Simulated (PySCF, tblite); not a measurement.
# CH3F: metal-cation adducts, NMR shifts, part 2 of 3

tblite 0.8.0 and PySCF 2.14.0. Atoms count from 0. The steps go on from the part before.

### 13 Relaxing the molecule with GFN2-xTB

This step treats CH₃FMg (+2), `CF.[Mg+2]`.

What the job is given:

```
{"job": {"kind": "relax", "xc": "GFN2-xTB", "basis": "xTB"}, "charge": 2, "multiplicity": 1}
C     -0.025200     0.001300    -0.006400
F      1.289400    -0.165400    -0.185100
H     -0.302500    -0.154100     1.057900
H     -0.324700     1.046100    -0.319500
H     -0.600900    -0.715100    -0.614500
Mg     3.295900    -0.691900    -0.339800
```

Log:

```text
step      E/eV     max force
  0    -209.63655    1.677
  1    -209.69657    0.652
  2    -209.72285    0.553
  3    -209.74108    0.651
  4    -209.75776    0.674
  5    -209.78115    0.574
  6    -209.80312    0.610
  7    -209.82574    0.522
  8    -209.83610    0.505
  9    -209.85386    0.612
 10    -209.87183    0.645
 11    -209.89182    0.389
 12    -209.89638    0.196
 13    -209.89816    0.116
 14    -209.89958    0.127
 15    -209.90062    0.126
 16    -209.90190    0.109
 17    -209.90265    0.083
 18    -209.90319    0.086
 19    -209.90380    0.123
 20    -209.90467    0.137
 21    -209.90555    0.105
 22    -209.90614    0.059
 23    -209.90650    0.057
 24    -209.90682    0.065
 25    -209.90720    0.072
 26    -209.90749    0.051
 27    -209.90759    0.022
 28    -209.90763    0.022
 29    -209.90766    0.019
 30    -209.90773    0.036
 31    -209.90787    0.054
 32    -209.90810    0.062
 33    -209.90832    0.044
 34    -209.90844    0.031
 35    -209.90851    0.026
 36    -209.90856    0.027
 37    -209.90861    0.025
 38    -209.90864    0.013
 39    -209.90865    0.010
```

Along the way: (not every step is listed)

```tsv
step	energy from step 0 (eV)	largest force (eV/Å)
0	0.0000	1.6773
1	-0.0600	0.6516
2	-0.0863	0.5532
3	-0.1045	0.6506
4	-0.1212	0.6743
5	-0.1446	0.5738
6	-0.1666	0.6098
7	-0.1892	0.5224
8	-0.1995	0.5052
10	-0.2353	0.6448
12	-0.2598	0.1963
14	-0.2630	0.1274
16	-0.2654	0.1094
18	-0.2666	0.0858
20	-0.2681	0.1369
22	-0.2696	0.0595
24	-0.2703	0.0653
26	-0.2709	0.0507
28	-0.2711	0.0220
30	-0.2712	0.0359
32	-0.2715	0.0617
34	-0.2719	0.0315
35	-0.2720	0.0260
36	-0.2720	0.0274
37	-0.2721	0.0255
38	-0.2721	0.0133
39	-0.2721	0.0103
```

Close pairs (by a distance rule), those that changed most:

```tsv
bond	before (Å)	after (Å)	change (Å)
F1–Mg5	2.080	2.343	+0.263
C0–F1	1.337	1.377	+0.040
C0–H4	1.102	1.134	+0.032
C0–H3	1.131	1.148	+0.017
C0–H2	1.111	1.113	+0.002
```

The final coordinates are the input of the step that follows.

### 14 Vibrational analysis with GFN2-xTB

What the job is given:

```
{"job": {"kind": "ir", "xc": "GFN2-xTB", "basis": "xTB"}, "charge": 2, "multiplicity": 1}
C     -0.045903     0.011428     0.040866
F      1.305064     0.148961    -0.187624
H     -0.240174    -0.152398     1.124701
H     -0.557220     0.961546    -0.352236
H     -0.509795    -0.719617    -0.692088
Mg     3.380000    -0.929014    -0.340928
```

Log:

```text
mode    cm-1     km/mol
  1     130.3     39.85
  2     158.9     38.51
  3     211.8     71.67
  4     690.4    338.72
  5     900.1     37.38
  6     949.7     52.50
  7    1003.2      0.83
  8    1131.8    464.16
  9    1261.2    109.59
 10    2357.2    443.92
 11    2546.6    438.65
 12    2769.5    172.00
ZPE 84.400  H(298)-E 99.923  G(298)-E 13.229 kJ/mol  S 290.77 J/(mol K)
```

Which atoms move in the most intense modes:

```tsv
cm⁻¹	km/mol	atoms
212	71.7	F1 54 %, H3 13 %, H4 12 %, C0 12 %
690	338.7	H2 51 %, H3 31 %
950	52.5	C0 41 %, F1 33 %, H3 14 %
1132	464.2	H4 55 %, H3 25 %, H2 12 %
1261	109.6	H2 51 %, H4 24 %, C0 14 %, H3 10 %
2357	443.9	H3 80 %, H4 13 %
2547	438.6	H4 80 %, H3 14 %
2770	172.0	H2 92 %
```

### 15 Optimising the geometry at PBE0-D3(BJ)/def2-SVP

This step treats CH₃FMg (+2), `CF.[Mg+2]`.

The job, as its differences from that of step 14:

```diff
@@ -1,2 +1,2 @@
-{"job": {"kind": "ir", "xc": "GFN2-xTB", "basis": "xTB"}, "charge": 2, "multiplicity": 1}
+{"job": {"xc": "PBE0", "basis": "def2-SVP", "d3": "d3bj", "grid": 1, "kind": "geom"}, "charge": 2, "multiplicity": 1}
 C     -0.045903     0.011428     0.040866
```

Log:

```text
step   0  E = -338.62734601  max force = 0.083369
step   1  E = -338.65450322  max force = 0.040683
step   2  E = -338.66505291  max force = 0.022181
step   3  E = -338.66658096  max force = 0.015957
step   4  E = -338.66911318  max force = 0.004193
step   5  E = -338.66980808  max force = 0.004964
step   6  E = -338.67003905  max force = 0.006531
step   7  E = -338.67013779  max force = 0.005145
step   8  E = -338.67028243  max force = 0.000526
step   9  E = -338.67028513  max force = 0.000248
optimisation converged
```

Run time: 8.5 s. Hardware: 1 thread of Arm Neoverse V1, shared host.

Along the way:

```tsv
step	energy from step 0 (eV)	largest force component (eV/Å)
0	0.0000	4.2870
1	-0.7390	2.0920
2	-1.0261	1.1406
3	-1.0676	0.8205
4	-1.1365	0.2156
5	-1.1555	0.2553
6	-1.1617	0.3358
7	-1.1644	0.2646
8	-1.1684	0.0270
9	-1.1684	0.0128
```

Close pairs (by a distance rule), those that changed most:

```tsv
bond	before (Å)	after (Å)	change (Å)
F1–Mg5	2.343	1.827	-0.516
C0–F1	1.377	1.569	+0.191
C0–H3	1.148	1.095	-0.053
C0–H4	1.134	1.095	-0.039
C0–H2	1.113	1.095	-0.018
```

The next job starts from the end point, and lists it.

```tsv
at the end point	value
point group (found at 0.08 Å tolerance)	C3v
rotational constants (GHz, main isotopes)	146.2, 4.410, 4.410
```

### 16 Harmonic vibrations (CH3FMg (+2)): PBE0-D3(BJ)/def2-SVP

What the job is given:

```
{"job": {"xc": "PBE0", "basis": "def2-SVP", "d3": "d3bj", "grid": 2, "kind": "hessian"}, "charge": 2, "multiplicity": 1}
C     -0.136999     0.018768     0.007865
F      1.396529    -0.263983    -0.161230
H     -0.286684    -0.118994     1.083691
H     -0.228465     1.049197    -0.350999
H     -0.591069    -0.743547    -0.633636
Mg     3.178441    -0.620758    -0.352826
```

Log:

```text
coarse grid: 5656 points
cycle   1  E = -338.6096280784  dE =  6.954e-01  |g| = 3.666e-01  |ddm| = 2.513e+00
cycle   2  E = -338.6003130928  dE =  9.315e-03  |g| = 4.693e-01  |ddm| = 4.930e-01
cycle   3  E = -338.6360582050  dE = -3.575e-02  |g| = 5.646e-02  |ddm| = 2.648e-01
cycle   4  E = -338.6365985971  dE = -5.404e-04  |g| = 1.343e-02  |ddm| = 3.960e-02
cycle   5  E = -338.6366406066  dE = -4.201e-05  |g| = 2.581e-03  |ddm| = 1.275e-02
cycle   6  E = -338.6366423570  dE = -1.750e-06  |g| = 2.788e-04  |ddm| = 2.538e-03
final grid: 50464 points
cycle   7  E = -338.6702890746  dE = -1.547e-05  |g| = 3.140e-03  |ddm| = 9.906e-03
cycle   8  E = -338.6702896767  dE = -6.022e-07  |g| = 2.762e-03  |ddm| = 4.982e-03
cycle   9  E = -338.6702916298  dE = -1.953e-06  |g| = 1.469e-04  |ddm| = 2.380e-03
cycle  10  E = -338.6702916322  dE = -2.342e-09  |g| = 7.330e-05  |ddm| = 9.780e-05
cycle  11  E = -338.6702916330  dE = -8.260e-10  |g| = 2.347e-05  |ddm| = 4.982e-05
cycle  12  E = -338.6702916331  dE = -8.868e-11  |g| = 1.110e-06  |ddm| = 1.184e-05
converged SCF energy = -338.6702916331

mode    cm-1
  1     136.6
  2     137.1
  3     462.2
  4     678.8
  5    1080.7
  6    1080.9
  7    1415.2
  8    1415.8
  9    1417.3
 10    3110.6
 11    3296.3
 12    3297.3
ZPE 104.845  H(298)-E 119.442  G(298)-E 38.321 kJ/mol  S 272.08 J/(mol K)
```

It took 17 s on 1 thread of Arm Neoverse V1, shared host; peak memory 0.85 GiB.

Zero-point energy 104.84 kJ/mol (xTB gave 84.40).

### 17 Single point (CH3FMg (+2)): wB97X-D3(BJ)/def2-TZVP

Geometry: PBE0-D3(BJ)/def2-SVP.

What the job is given:

```
{"job": {"kind": "sp", "xc": "wB97X", "basis": "def2-TZVP", "d3": "d3bj", "grid": 2}, "charge": 2, "multiplicity": 1}
C     -0.136999     0.018768     0.007865
F      1.396529    -0.263983    -0.161230
H     -0.286684    -0.118994     1.083691
H     -0.228465     1.049197    -0.350999
H     -0.591069    -0.743547    -0.633636
Mg     3.178441    -0.620758    -0.352826
```

Log:

```text
coarse grid: 5656 points
cycle   1  E = -339.1487783168  dE =  7.268e-01  |g| = 4.746e-01  |ddm| = 2.033e+00
cycle   2  E = -339.1716833831  dE = -2.291e-02  |g| = 4.314e-01  |ddm| = 3.949e-01
cycle   3  E = -339.1979147418  dE = -2.623e-02  |g| = 6.987e-02  |ddm| = 1.672e-01
cycle   4  E = -339.1987273797  dE = -8.126e-04  |g| = 2.226e-02  |ddm| = 4.599e-02
cycle   5  E = -339.1988403148  dE = -1.129e-04  |g| = 3.063e-03  |ddm| = 1.665e-02
cycle   6  E = -339.1988440908  dE = -3.776e-06  |g| = 8.845e-04  |ddm| = 3.948e-03
final grid: 50464 points
cycle   7  E = -339.2021111693  dE = -4.075e-05  |g| = 6.753e-03  |ddm| = 1.319e-02
cycle   8  E = -339.2021100945  dE =  1.075e-06  |g| = 7.269e-03  |ddm| = 4.613e-03
cycle   9  E = -339.2021168064  dE = -6.712e-06  |g| = 3.259e-04  |ddm| = 2.421e-03
cycle  10  E = -339.2021168243  dE = -1.794e-08  |g| = 9.007e-05  |ddm| = 2.140e-04
cycle  11  E = -339.2021168265  dE = -2.159e-09  |g| = 1.779e-05  |ddm| = 6.789e-05
converged SCF energy = -339.2021168265
```

It took 1.7 s on 1 thread of Arm Neoverse V1, shared host.

### 18 Single point (Mg (+2)): wB97X-D3(BJ)/def2-TZVP

Geometry: atom.

What the job is given:

```
{"job": {"kind": "sp", "xc": "wB97X", "basis": "def2-TZVP", "d3": "d3bj", "grid": 2}, "charge": 2, "multiplicity": 1}
Mg     0.000000     0.000000     0.000000
```

Log:

```text
coarse grid: 1624 points
cycle   1  E = -199.2363843645  dE =  8.326e-01  |g| = 1.561e-01  |ddm| = 1.629e+00
cycle   2  E = -199.2387142845  dE = -2.330e-03  |g| = 7.574e-02  |ddm| = 7.960e-02
cycle   3  E = -199.2391813078  dE = -4.670e-04  |g| = 2.722e-03  |ddm| = 2.882e-02
cycle   4  E = -199.2391822509  dE = -9.432e-07  |g| = 5.030e-05  |ddm| = 1.901e-03
final grid: 11536 points
cycle   5  E = -199.2441634823  dE = -6.083e-07  |g| = 8.548e-04  |ddm| = 1.356e-03
cycle   6  E = -199.2441635358  dE = -5.350e-08  |g| = 3.955e-04  |ddm| = 4.889e-04
cycle   7  E = -199.2441635488  dE = -1.302e-08  |g| = 5.460e-06  |ddm| = 1.468e-04
cycle   8  E = -199.2441635488  dE = -2.558e-12  |g| = 6.353e-08  |ddm| = 2.121e-06
converged SCF energy = -199.2441635488
```

Run time: 0.13 s. Hardware: 1 thread of Arm Neoverse V1, shared host.

### 19 Geometry optimisation with GFN2-xTB

This step treats CH3FNa+, `CF.[Na+]`.

What the job is given:

```
{"job": {"kind": "relax", "xc": "GFN2-xTB", "basis": "xTB"}, "charge": 1, "multiplicity": 1}
C     -0.025200     0.001300    -0.006400
F      1.289400    -0.165400    -0.185100
H     -0.302500    -0.154100     1.057900
H     -0.324700     1.046100    -0.319500
H     -0.600900    -0.715100    -0.614500
Na     3.549300    -0.757100    -0.361100
```

Log:

```text
step      E/eV     max force
  0    -224.05333    3.160
  1    -224.16706    0.282
  2    -224.16998    0.283
  3    -224.17702    0.343
  4    -224.18382    0.448
  5    -224.19394    0.424
  6    -224.20460    0.405
  7    -224.21782    0.416
  8    -224.22990    0.406
  9    -224.24070    0.305
 10    -224.24402    0.181
 11    -224.24557    0.107
 12    -224.24600    0.100
 13    -224.24649    0.062
 14    -224.24666    0.037
 15    -224.24672    0.023
 16    -224.24674    0.015
 17    -224.24676    0.020
 18    -224.24679    0.036
 19    -224.24687    0.053
 20    -224.24697    0.061
 21    -224.24710    0.050
 22    -224.24723    0.034
 23    -224.24735    0.041
 24    -224.24746    0.044
 25    -224.24751    0.025
 26    -224.24753    0.007
```

Along the way:

```tsv
step	energy from step 0 (eV)	largest force (eV/Å)
0	0.0000	3.1595
1	-0.1137	0.2818
2	-0.1167	0.2828
3	-0.1237	0.3428
4	-0.1305	0.4480
5	-0.1406	0.4239
6	-0.1513	0.4048
7	-0.1645	0.4157
8	-0.1766	0.4061
9	-0.1874	0.3049
10	-0.1907	0.1814
11	-0.1922	0.1074
12	-0.1927	0.1001
13	-0.1932	0.0617
14	-0.1933	0.0365
15	-0.1934	0.0233
16	-0.1934	0.0148
17	-0.1934	0.0201
18	-0.1935	0.0357
19	-0.1935	0.0531
20	-0.1936	0.0608
21	-0.1938	0.0498
22	-0.1939	0.0337
23	-0.1940	0.0411
24	-0.1941	0.0436
25	-0.1942	0.0246
26	-0.1942	0.0070
```

Distances of close pairs at the start and the end, largest changes first:

```tsv
bond	before (Å)	after (Å)	change (Å)
F1–Na5	2.343	1.971	-0.372
C0–F1	1.337	1.411	+0.074
C0–H3	1.131	1.088	-0.043
C0–H2	1.111	1.088	-0.023
C0–H4	1.102	1.088	-0.014
```

The next job starts from the end point, and lists it.

### 20 Infrared spectrum with GFN2-xTB

What the job is given:

```
{"job": {"kind": "ir", "xc": "GFN2-xTB", "basis": "xTB"}, "charge": 1, "multiplicity": 1}
C     -0.026373    -0.005035    -0.003765
F      1.351560    -0.268581    -0.153044
H     -0.265864    -0.139415     1.048665
H     -0.192950     1.020194    -0.326770
H     -0.557845    -0.716626    -0.631560
Na     3.276832    -0.634792    -0.362162
```

Log:

```text
mode    cm-1     km/mol
  1      93.6     32.45
  2      93.9     32.46
  3     224.5     21.57
  4     948.9    123.46
  5    1096.2      1.37
  6    1096.4      1.37
  7    1360.5     10.04
  8    1405.1     26.42
  9    1405.3     26.46
 10    3014.3      2.04
 11    3036.0      0.10
 12    3036.5      0.09
ZPE 100.553  H(298)-E 116.076  G(298)-E 32.846 kJ/mol  S 279.15 J/(mol K)
```

Which atoms move in the most intense modes:

```tsv
cm⁻¹	km/mol	atoms
94	32.5	F1 60 %, C0 14 %, Na5 10 %
94	32.5	F1 60 %, C0 14 %, Na5 10 %
224	21.6	Na5 60 %, F1 21 %, C0 15 %
949	123.5	C0 51 %, F1 44 %
1360	10.0	H4 29 %, H3 29 %, H2 29 %, C0 12 %
1405	26.4	H4 47 %, H3 36 %, H2 12 %
1405	26.5	H2 51 %, H3 27 %, H4 17 %
3014	2.0	H3 34 %, H2 32 %, H4 32 %
```

### 21 Optimising the geometry at PBE0-D3(BJ)/def2-SVP

This step treats CH3FNa+, `CF.[Na+]`.

The job, as its differences from that of step 20:

```diff
@@ -1,2 +1,2 @@
-{"job": {"kind": "ir", "xc": "GFN2-xTB", "basis": "xTB"}, "charge": 1, "multiplicity": 1}
+{"job": {"xc": "PBE0", "basis": "def2-SVP", "d3": "d3bj", "grid": 1, "kind": "geom"}, "charge": 1, "multiplicity": 1}
 C     -0.026373    -0.005035    -0.003765
```

Log:

```text
step   0  E = -301.44610608  max force = 0.014684
step   1  E = -301.44706338  max force = 0.006909
step   2  E = -301.44786060  max force = 0.002903
step   3  E = -301.44798492  max force = 0.001391
step   4  E = -301.44800088  max force = 0.000178
step   5  E = -301.44800198  max force = 0.000015
optimisation converged
```

Run time: 4.5 s. Hardware: 1 thread of Arm Neoverse V1, shared host.

Along the way:

```tsv
step	energy from step 0 (eV)	largest force component (eV/Å)
0	0.0000	0.7551
1	-0.0260	0.3553
2	-0.0477	0.1493
3	-0.0511	0.0715
4	-0.0516	0.0092
5	-0.0516	0.0008
```

Close pairs (by a distance rule), those that changed most:

```tsv
bond	before (Å)	after (Å)	change (Å)
F1–Na5	1.971	2.103	+0.132
C0–H4	1.088	1.097	+0.009
C0–H2	1.088	1.097	+0.009
C0–H3	1.088	1.097	+0.009
C0–F1	1.411	1.416	+0.005
```

The next job starts from the end point, and lists it.

```tsv
at the end point	value
point group (found at 0.08 Å tolerance)	C3v
rotational constants (GHz, main isotopes)	153.0, 4.052, 4.052
```

### 22 Harmonic vibrations (CH3FNa+): PBE0-D3(BJ)/def2-SVP

What the job is given:

```
{"job": {"xc": "PBE0", "basis": "def2-SVP", "d3": "d3bj", "grid": 2, "kind": "hessian"}, "charge": 1, "multiplicity": 1}
C     -0.043995    -0.004299    -0.004276
F      1.341644    -0.258693    -0.146864
H     -0.298859    -0.136257     1.054091
H     -0.227965     1.025956    -0.331703
H     -0.580517    -0.723419    -0.634764
Na     3.396949    -0.647390    -0.364955
```

Log:

```text
coarse grid: 5656 points
cycle   1  E = -301.3942067552  dE =  1.489e-01  |g| = 3.668e-01  |ddm| = 1.970e+00
cycle   2  E = -301.3779230560  dE =  1.628e-02  |g| = 4.868e-01  |ddm| = 4.514e-01
cycle   3  E = -301.4152643145  dE = -3.734e-02  |g| = 2.927e-02  |ddm| = 2.769e-01
cycle   4  E = -301.4154137082  dE = -1.494e-04  |g| = 2.695e-03  |ddm| = 1.632e-02
cycle   5  E = -301.4154151348  dE = -1.427e-06  |g| = 1.625e-04  |ddm| = 2.047e-03
final grid: 50248 points
cycle   6  E = -301.4480130235  dE = -1.184e-05  |g| = 7.835e-03  |ddm| = 1.242e-02
cycle   7  E = -301.4480049899  dE =  8.034e-06  |g| = 1.053e-02  |ddm| = 1.062e-02
cycle   8  E = -301.4480243883  dE = -1.940e-05  |g| = 6.255e-04  |ddm| = 5.964e-03
cycle   9  E = -301.4480244679  dE = -7.965e-08  |g| = 8.282e-05  |ddm| = 5.210e-04
cycle  10  E = -301.4480244695  dE = -1.569e-09  |g| = 1.030e-05  |ddm| = 7.021e-05
cycle  11  E = -301.4480244695  dE = -2.035e-11  |g| = 6.379e-07  |ddm| = 7.564e-06
converged SCF energy = -301.4480244695

mode    cm-1
  1      86.9
  2      87.5
  3     280.9
  4    1002.0
  5    1180.4
  6    1180.5
  7    1461.0
  8    1461.1
  9    1470.9
 10    3096.5
 11    3233.3
 12    3233.4
ZPE 106.315  H(298)-E 121.622  G(298)-E 38.624 kJ/mol  S 278.38 J/(mol K)
```

Run time: 15 s. Hardware: 1 thread of Arm Neoverse V1, shared host; peak memory 0.86 GiB.

Zero-point energy 106.31 kJ/mol (xTB gave 100.55).

(Continued in part 3 of 3.)
